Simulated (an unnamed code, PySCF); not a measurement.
Species: C₃H₄Cl (charge 0, doublet). It need not be the lowest isomer of its formula. 
Coordinates optimised at B3LYP-D3(BJ)/def2-TZVP (unnamed code):
```
C
C 1 1.3733
H 2 1.0800 1 121.02
C 1 1.3821 2 123.85 3 180.00
H 4 1.0801 1 123.47 2 0.00
H 2 1.0824 3 117.56 1 180.00
H 1 1.0849 2 118.94 3 0.00
Cl 4 1.7189 5 114.33 1 -180.00
```
Charge 0, spin multiplicity 2.
Markedly spin-contaminated UHF reference, which strains HF, MP2 and, less, CCSD(T): C=C[CH]Cl.

Wanted: enthalpy of formation at 298 K (from the atomisation energy, B3LYP-D3(BJ)/def2-TZVP harmonic zero-point and thermal terms from PySCF, and the atoms' enthalpies of formation in the G2/97 table; no spin-orbit terms, and no core term in the frozen-core levels), in eV. Valence correlation only, unless marked. UHF or UKS for open shells. No spin-orbit coupling. Non-relativistic. The coupled-cluster limit lacks core correlation, which all-electron functionals hold. CBS(X,Y): correlation extrapolated as X^-3; Hartree-Fock from the larger set. The bracket is a focal-point correction in the basis named.

| level | program | enthalpy of formation at 298 K (eV) |
|---|---|---|
| HF/6-31G | unnamed code | 11.08 |
| HF/cc-pV(D+d)Z | unnamed code | 9.96 |
| revPBE-D3(BJ)/def2-TZVPD | unnamed code + dftd3 | 1.12 |
| r2SCAN/def2-TZVPD | unnamed code | 1.01 |
| r2SCAN-D3(BJ)/def2-TZVPD | unnamed code + dftd3 | 0.97 |
| r2SCAN-D4/def2-TZVPD | unnamed code + dftd4 | 0.97 |
| PBE0/6-31G* | unnamed code | 1.05 |
| BHLYP-D3(BJ)/def2-TZVPD | unnamed code + dftd3 | 2.20 |
| TPSSh-D3(BJ)/def2-TZVPD | PySCF + dftd3 | 1.02 |
| r2SCAN0-D4/def2-TZVPD | unnamed code + dftd4 | 1.46 |
| wB97M-V/def2-TZVPD | unnamed code | 1.32 |
| B2PLYP/def2-TZVPD | unnamed code | 1.74 |
| RI-MP2/aug-cc-pV(T+d)Z | unnamed code | 1.82 |
| RI-MP2/aug-cc-pV(Q+d)Z | unnamed code | 1.41 |
| RI-MP2/cc-pV(Q+d)Z | unnamed code | 1.49 |
| SCS-MP2/cc-pV(D+d)Z | unnamed code | 3.98 |
| SCS-MP2/aug-cc-pV(T+d)Z | unnamed code | 2.16 |
| CCSD/6-31G | unnamed code | 6.30 |
| CCSD/6-31G* | unnamed code | 4.44 |
| CCSD(T)/6-31G* | unnamed code | 4.08 |
| RI-MP2/CBS(aug-cc-pV(T+d)Z,aug-cc-pV(Q+d)Z)+[CCSD(T)-MP2]/aug-cc-pV(T+d)Z | unnamed code | 1.48 |
